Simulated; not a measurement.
The input, for the program:

```yaml
crystal:
  periodic: [false, false, false]
  atoms:
    - {symbol: Hf, position_ang: [0.000000, 0.000000, 0.000000]}
    - {symbol: N, position_ang: [0.000000, 0.000000, 1.716545]}
basis:
  gaussian: {orbitals: def2-SVP}
magnetization: {spin_polarized: true, initial_magnetization: 1}
hamiltonian: {xc: {name: PBE0}}
output: {orbitals: {seedname: orbitals}}
```

```sh
$ dft run in.yaml --threads 1 --pin off --events-out ev --progress --plain --max-ram 2393MiB
```

Log:

```
464 factors; integrals over basis functions are off by at most 8.2e-4 eV
mean field evaluation 1: about -2769.5916 eV, gradient 6.5e1 eV
mean field evaluation 2: about -2575.4607 eV, gradient 1.5e2 eV
mean field evaluation 4: about -2789.2009 eV, gradient 5.5e0 eV
mean field evaluation 8: about -2789.4377 eV, gradient 3.3e-1 eV
mean field evaluation 16: about -2789.4394 eV, gradient 1.7e-3 eV
mean field -2789.43939308 eV, -102.5100069457 hartree, gradient 5.0e-5 eV, S^2 0.757354; 2 other end points of the search recorded, 0 dependent functions left out
reference -2789.43941760 eV, -102.5100078467 hartree; 10, 9 occupied and 36, 37 virtual orbitals, 464 factors
Total energy: -2789.43941760 eV, -102.5100078467 hartree
```

Ran on 1 thread of Intel Xeon 6975P-C, shared host: 1.3 s wall, 0.15 GiB peak host memory.
